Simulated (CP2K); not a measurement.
**BLYP-D3(BJ)/DZVP-MOLOPT-SR-GTH (core potential) run of C3H5F (allyl fluoride)**

What is the vertical ionisation energy of C3H5F (allyl fluoride) at BLYP-D3(BJ)/DZVP-MOLOPT-SR-GTH (core potential)? 

The results are computed with CP2K 2026.2.

## (1) Starting point

The species is C3H5F (9 atoms), meant as a singlet with charge 0. SMILES: `C=CCF`. The shape is that of a PBE0-D4/def2-TZVP optimisation. This is one conformer, not always the lowest.

Bond lengths: C1–C2 1.324 Å, C2–C3 1.486 Å, C3–F4 1.387 Å, C1–H5 1.084 Å, C1–H6 1.086 Å, C2–H7 1.087 Å, C3–H8 1.096 Å, C3–H9 1.094 Å. Some angles: C1–C2–C3 123.6°, C2–C3–F4 110.3°, C1–C2–H7 120.6°, C3–C2–H7 115.9°, C2–C1–H5 121.7°, C2–C1–H6 121.3°, C2–C3–H8 111.1°, C2–C3–H9 111.2°, F4–C3–H8 106.9°, F4–C3–H9 108.2°.

## (2) The energy at BLYP-D3(BJ)/DZVP-MOLOPT-SR-GTH (core potential)

File gas.inp:

```
&FORCE_EVAL
    METHOD Quickstep
    &DFT
        BASIS_SET_FILE_NAME BASIS_MOLOPT
        POTENTIAL_FILE_NAME GTH_POTENTIALS
        # Quickstep
        &QS
            METHOD GPW
            EPS_DEFAULT 1.0E-10
        &END QS
        &MGRID
            CUTOFF 400
            REL_CUTOFF 50
            NGRIDS 4
        &END MGRID
        # cluster boundary conditions
        &POISSON
            PERIODIC NONE
            POISSON_SOLVER MULTIPOLE
        &END POISSON
        &SCF
            SCF_GUESS ATOMIC
            EPS_SCF 1.0E-06
            MAX_SCF 150
            ADDED_MOS 3
            &DIAGONALIZATION
                ALGORITHM STANDARD
            &END DIAGONALIZATION
            &MIXING
                METHOD PULAY_MIXING
                ALPHA 0.4
                NBUFFER 4
            &END MIXING
        &END SCF
        &XC
            &XC_FUNCTIONAL BLYP
            &END XC_FUNCTIONAL
            &VDW_POTENTIAL
                POTENTIAL_TYPE PAIR_POTENTIAL
                &PAIR_POTENTIAL
                    TYPE DFTD3(BJ)
                    PARAMETER_FILE_NAME dftd3.dat
                    REFERENCE_FUNCTIONAL BLYP
                    R_CUTOFF 15
                &END PAIR_POTENTIAL
            &END VDW_POTENTIAL
        &END XC
        # extra output
        &PRINT
            &MOMENTS
                PERIODIC F
                REFERENCE COM
                MAX_MOMENT 1
            &END MOMENTS
            &MO ON
                ENERGIES T
                OCCUPATION_NUMBERS T
                NDIGITS 6
                &EACH
                    QS_SCF 0
                &END EACH
                ADD_LAST NUMERIC
            &END MO
            &HIRSHFELD OFF
            &END HIRSHFELD
        &END PRINT
    &END DFT
    # atoms, cell and kinds
    &SUBSYS
        &CELL
            ABC 9.8 11 9.8
            PERIODIC NONE
        &END CELL
        &COORD
            C     -0.578000     1.122500    -0.608000
            C      0.352500     0.215400    -0.353400
            C      0.200500    -0.852800     0.668500
            F      0.430500    -2.098200     0.102300
            H     -0.422500     1.909200    -1.336700
            H     -1.531700     1.114000    -0.089100
            H      1.299800     0.230700    -0.886500
            H      0.929800    -0.730800     1.477200
            H     -0.806800    -0.852300     1.094700
        &END COORD
        &TOPOLOGY
            &CENTER_COORDINATES
            &END CENTER_COORDINATES
        &END TOPOLOGY
        &KIND C
            BASIS_SET DZVP-MOLOPT-SR-GTH-q4
            POTENTIAL GTH-BLYP-q4
        &END KIND
        &KIND F
            BASIS_SET DZVP-MOLOPT-SR-GTH-q7
            POTENTIAL GTH-BLYP-q7
        &END KIND
        &KIND H
            BASIS_SET DZVP-MOLOPT-SR-GTH-q1
            POTENTIAL GTH-BLYP-q1
        &END KIND
    &END SUBSYS
&END FORCE_EVAL

&GLOBAL
    PROJECT_NAME gas
    RUN_TYPE ENERGY
    PRINT_LEVEL MEDIUM
&END GLOBAL
```

Command:

```console
$ OMP_NUM_THREADS=1 cp2k.psmp -i gas.inp > gas.out 2>&1
```

The log of the run:

```text
CP2K| version string:                                       CP2K version 2026.2
 CP2K| Input file name                                                   gas.inp

 GLOBAL| Basis set file name                                        BASIS_MOLOPT
 GLOBAL| Potential file name                                      GTH_POTENTIALS
 GLOBAL| Coordinate file name                                      __STD_INPUT__
 GLOBAL| Method name                                                        CP2K
 GLOBAL| Project name                                                        gas
 GLOBAL| Run type                                                         ENERGY
 GLOBAL| FFT library                                                       FFTW3
 GLOBAL| Diagonalization library                                       ScaLAPACK
 GLOBAL| Global print level                                               MEDIUM
 GLOBAL| Total number of message passing processes                             1
 GLOBAL| Number of threads for this process                                    1
 GLOBAL| CPU model name                                                  UNKNOWN

 CELL| Volume [angstrom^3]:                                          1056.440000
 CELL| Vector a [angstrom]:       9.800     0.000     0.000   |a| =     9.800000
 CELL| Vector b [angstrom]:       0.000    11.000     0.000   |b| =    11.000000
 CELL| Vector c [angstrom]:       0.000     0.000     9.800   |c| =     9.800000
 CELL| Angle (b,c), alpha [degree]:                                    90.000000
 CELL| Angle (a,c), beta  [degree]:                                    90.000000
 CELL| Angle (a,b), gamma [degree]:                                    90.000000
 CELL| Numerically orthorhombic:                                             YES
 CELL| Periodicity                                                          NONE

 GENERATE|  Preliminary Number of Bonds generated:                             0
 GENERATE|  Achieved consistency in connectivity generation.

 PW_GRID| Information for grid number                                          1
 PW_GRID| Cutoff [a.u.]                                                     26.3
 PW_GRID| spherical cutoff:                                                   NO
 PW_GRID|   Bounds   1              0      49                Points:          50
 PW_GRID|   Bounds   2              0      49                Points:          50
 PW_GRID|   Bounds   3              0      49                Points:          50
 PW_GRID| Volume element (a.u.^3)  0.5703E-01     Volume (a.u.^3)      7129.2106
 PW_GRID| Grid span                                                    HALFSPACE

 DFT| Spin restricted Kohn-Sham (RKS) calculation                            RKS
 DFT| Multiplicity                                                             1
 DFT| Number of spin states                                                    1
 DFT| Charge                                                                   0
 DFT| Self-interaction correction (SIC)                                       NO
 DFT| Cutoffs: density                                              1.000000E-10
 DFT|          gradient                                             1.000000E-10
 DFT|          tau                                                  1.000000E-10
 DFT|          cutoff_smoothing_range                               0.000000E+00
 DFT| XC density smoothing                                                  NONE
 DFT| XC derivatives                                                          PW

 FUNCTIONAL| BECKE88:
 FUNCTIONAL| LYP:

 vdW POTENTIAL|                                                   Pair Potential
 vdW POTENTIAL|          DFT-D3 (Version 3.1)
 vdW POTENTIAL|          Potential Form: S. Grimme et al, JCP 132: 154104 (2010)
 vdW POTENTIAL|          BJ Damping: S. Grimme et al, JCC 32: 1456 (2011)
 vdW POTENTIAL|          Cutoff Radius [Bohr]:                             28.35
 vdW POTENTIAL|          s6 Scaling Factor:                               1.0000
 vdW POTENTIAL|          a1 Damping Factor:                               0.4298
 vdW POTENTIAL|          s8 Scaling Factor:                               2.6996
 vdW POTENTIAL|          a2 Damping Factor:                               4.2359
 vdW POTENTIAL|          Cutoff for CN calculation:                   0.1000E-05

 QS| Method:                                                                 GPW
 QS| Density plane wave grid type                        NON-SPHERICAL FULLSPACE
 QS| Number of grid levels:                                                    4
 QS| Density cutoff [a.u.]:                                                200.0
 QS| Multi grid cutoff [a.u.]: 1) grid level                               200.0
 QS|                           2) grid level                                66.7
 QS|                           3) grid level                                22.2
 QS|                           4) grid level                                 7.4
 QS| Grid level progression factor:                                          3.0
 QS| Relative density cutoff [a.u.]:                                        25.0
 QS| Interaction thresholds: eps_pgf_orb:                                1.0E-05
 QS|                         eps_filter_matrix:                          0.0E+00
 QS|                         eps_core_charge:                            1.0E-12
 QS|                         eps_rho_gspace:                             1.0E-10
 QS|                         eps_rho_rspace:                             1.0E-10
 QS|                         eps_gvg_rspace:                             1.0E-05
[... 143 lines left out ...]
  Decoupling Energy:                                               0.0000025185
[... 3 lines left out ...]
  Decoupling Energy:                                               0.0000622692
[... 3 lines left out ...]
  Decoupling Energy:                                               0.0000941438
[... 3 lines left out ...]
  Decoupling Energy:                                               0.0001050012
[... 3 lines left out ...]
  Decoupling Energy:                                               0.0001149379
[... 3 lines left out ...]
  Decoupling Energy:                                               0.0001185612
[... 3 lines left out ...]
  Decoupling Energy:                                               0.0001191316
[... 3 lines left out ...]
  Decoupling Energy:                                               0.0001198178
[... 3 lines left out ...]
  Decoupling Energy:                                               0.0001199945
[... 3 lines left out ...]
  Decoupling Energy:                                               0.0001200435
[... 3 lines left out ...]
  Decoupling Energy:                                               0.0001200783
[... 3 lines left out ...]
  Decoupling Energy:                                               0.0001200893
[... 3 lines left out ...]
  Decoupling Energy:                                               0.0001201228
[... 3 lines left out ...]
  Decoupling Energy:                                               0.0001201171
[... 3 lines left out ...]
  Decoupling Energy:                                               0.0001201363
[... 3 lines left out ...]
  Decoupling Energy:                                               0.0001201394
[... 3 lines left out ...]
  Decoupling Energy:                                               0.0001201577
[... 3 lines left out ...]
  Decoupling Energy:                                               0.0001201615
[... 3 lines left out ...]
  Decoupling Energy:                                               0.0001201708
[... 3 lines left out ...]
  Decoupling Energy:                                               0.0001201698
[... 3 lines left out ...]
  Decoupling Energy:                                               0.0001201765
[... 3 lines left out ...]
  Decoupling Energy:                                               0.0001201773
[... 3 lines left out ...]
  Decoupling Energy:                                               0.0001201825
[... 3 lines left out ...]
  Decoupling Energy:                                               0.0001201799
[... 3 lines left out ...]
  Decoupling Energy:                                               0.0001201777
[... 3 lines left out ...]
  Decoupling Energy:                                               0.0001201782
[... 3 lines left out ...]
  Decoupling Energy:                                               0.0001201789
[... 3 lines left out ...]
  Decoupling Energy:                                               0.0001201768
[... 3 lines left out ...]
  Decoupling Energy:                                               0.0001201756
[... 3 lines left out ...]
  Decoupling Energy:                                               0.0001201754
[... 2 lines left out ...]
  *** SCF run converged in    59 steps ***

  Electronic density on regular grids:        -24.0000000433       -0.0000000433
  Core density on regular grids:               23.9999999985       -0.0000000015
  Total charge density on r-space grids:       -0.0000000448
  Total charge density g-space grids:          -0.0000000448

  Overlap energy of the core charge distribution:               0.00000265755920
  Self energy of the core charge distribution:               -111.74542183151405
  Core Hamiltonian energy:                                     33.34107170974463
  Hartree energy:                                              45.83432157842892
  Exchange-correlation energy:                                -11.60841358165989
  Dispersion energy:                                           -0.01036744572358

  Total energy:                                               -44.18880691316476

 MO| EIGENVALUES AND OCCUPATION NUMBERS
 MO|
 MO|  Index      Eigenvalue [a.u.]        Eigenvalue [eV]             Occupation
 MO|      1              -1.083677             -29.488342               2.000000
 MO|      2              -0.717166             -19.515068               2.000000
 MO|      3              -0.614850             -16.730906               2.000000
[... 11 lines of this table left out ...]
 MO|     15               0.124405               3.385229               0.000000
 MO| Sum:                                                              24.000000
 MO| E(Fermi):           -0.240446 a.u.         -6.542862 eV
 MO| Band gap:            0.208376 a.u.          5.670209 eV

 !-----------------------------------------------------------------------------!
                     Mulliken Population Analysis

 #  Atom  Element  Kind  Atomic population                           Net charge
       1     C        1          4.086848                             -0.086848
       2     C        1          3.986202                              0.013798
       3     C        1          4.004531                             -0.004531
[... 5 lines of this table left out ...]
       9     H        3          0.926662                              0.073338
 # Total charge                             24.000000                  0.000000

 !-----------------------------------------------------------------------------!

 ELECTRIC/MAGNETIC MOMENTS
  Reference Point [Bohr]              9.70977016      9.55432357      9.08560791
  Charges
    Electronic=    -24.00000000    Core=    24.00000000    Total=     0.00000000
  Dipoles are based on the traditional operator.
  Dipole moment [Debye]
    X= -0.2649209E+00 Y=  0.1685993E+01 Z=  0.5586640E+00  Total=      1.7957899

 ENERGY| Total FORCE_EVAL ( QS ) energy [hartree]            -44.188806913164761

 MEMORY| Estimated peak process memory [MiB]                                1159

 -------------------------------------------------------------------------------
 ----                             MULTIGRID INFO                            ----
 -------------------------------------------------------------------------------
 count for grid        1:          10676          cutoff [a.u.]          200.00
 count for grid        2:           4506          cutoff [a.u.]           66.67
 count for grid        3:           2472          cutoff [a.u.]           22.22
 count for grid        4:            481          cutoff [a.u.]            7.41
 total gridlevel count  :          18135

 -------------------------------------------------------------------------------
 -                                                                             -
 -                                T I M I N G                                  -
 -                                                                             -
 -------------------------------------------------------------------------------
 SUBROUTINE                       CALLS  ASD         SELF TIME        TOTAL TIME
                                MAXIMUM       AVERAGE  MAXIMUM  AVERAGE  MAXIMUM
 CP2K                                 1  1.0    0.075    0.075   52.332   52.332
 qs_energies                          1  2.0    0.000    0.000   51.827   51.827
 scf_env_do_scf                       1  3.0    0.000    0.000   51.414   51.414
 scf_env_do_scf_inner_loop           59  4.0    0.006    0.006   51.414   51.414
 qs_ks_update_qs_env                 59  5.0    0.001    0.001   38.775   38.775
 rebuild_ks_matrix                   59  6.0    0.000    0.000   38.771   38.771
 qs_ks_build_kohn_sham_matrix        59  7.0    0.008    0.008   38.771   38.771
 fft_wrap_pw1pw2                   1067 10.1    0.023    0.023   33.293   33.293
 fft_wrap_pw1pw2_200                710 11.4    0.193    0.193   32.134   32.134
 qs_vxc_create                       59  8.0    0.001    0.001   27.145   27.145
 xc_vxc_pw_create                    59  9.0    0.528    0.528   27.144   27.144
 fft3d_s                           1068 12.1   21.089   21.089   21.098   21.098
 xc_pw_derive                       354 11.0    0.003    0.003   18.362   18.362
 xc_pw_divergence                    59 10.0    0.002    0.002   13.466   13.466
 xc_rho_set_and_dset_create          59 10.0    1.417    1.417   12.965   12.965
 -------------------------------------------------------------------------------

 -------------------------------------------------------------------------------
```

It took 53 s on 1 thread of Arm Neoverse V2, shared host; peak memory 1.1 GiB.

[end of part 1 of 2]
